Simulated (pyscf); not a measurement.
# Atom transfer: F–C(F)(F)–O–Si(F)(F)–F (SMILES FC(F)(F)O[Si](F)(F)F) + H• (SMILES [H]) -> F–C•(F)–O–Si(F)(F)–F (SMILES F[C](F)O[Si](F)(F)F) + HF (SMILES F)

Gas phase, doublet surface, charge 0. Bonds broken: C2–F4. Bonds formed: F4–H10. Structures and frequencies: ωB97X-D3(BJ)/def2-SVP in PySCF.

Transition state (Å):

```xyz
10

F     -0.7443    -1.0190     1.9330
C     -0.8702    -1.1496     0.6342
F     -1.0455    -2.4036     0.3025
F     -2.3159    -0.3174     0.2078
O      0.0977    -0.5515    -0.0599
Si    -0.0852     0.8505    -0.9253
F      1.3781     1.2198    -1.4274
F     -1.0284     0.6469    -2.1884
F     -0.6384     2.0290    -0.0129
H     -3.3802     0.2658    -0.0867
```

One imaginary mode, 1933i cm⁻¹; descent along it reached the two sides named.

```json
[
 {"bond": "C2–F4", "change": "breaks", "reactant side (Å)": "1.341", "saddle": "1.722", "product side": "2.9"},
 {"bond": "F4–H10", "change": "forms", "reactant side (Å)": "3.2", "saddle": "1.249", "product side": "0.928"}
]
```

Electronic energies relative to the separated reactants (kcal/mol):

```
level                   barrier  reaction energy  reverse barrier
----------------------  -------  ---------------  ---------------
ωB97X-D3(BJ)/def2-TZVP     40.4             -8.9             49.3
PBE/def2-TZVP              25.0            -10.6             35.6
r²SCAN/def2-TZVP           27.5            -10.5             38.0
B3LYP-D3(BJ)/def2-TZVP     29.3            -13.4             42.7
PBE0-D3(BJ)/def2-TZVP      34.4             -9.0             43.5
M06-2X/def2-TZVP           40.3             -7.8             48.1
ωB97M-D3(BJ)/def2-TZVP     38.5             -8.2             46.7
HF/def2-TZVP               62.7             -7.7             70.4
```

With ωB97M-D3(BJ)/def2-TZVP energies and thermal terms (ideal gas, 1 atm, RRHO with modes under 100 cm⁻¹ raised to 100, one conformer, R ln 2 for chiral ones without a mode under 150 cm⁻¹), in kcal/mol:

| T (K) | ΔH‡ | ΔG‡ | ΔH | ΔG |
|---|---|---|---|---|
| 298 | 37.9 | 44.5 | -5.2 | -9.0 |
| 600 | 37.7 | 51.3 | -5.7 | -12.8 |
| 900 | 37.4 | 58.1 | -6.6 | -16.1 |
| 1200 | 37.2 | 65.1 | -7.6 | -19.1 |

From the product side, O=C(F)–F + F–Si•(F)–F + HF lies, by one bond made or cut, 14.2 kcal/mol under this saddle at ωB97M-D3(BJ). This is the saddle that the search found; another between the same sides may lie lower. The angle at the transferred F is 179°.
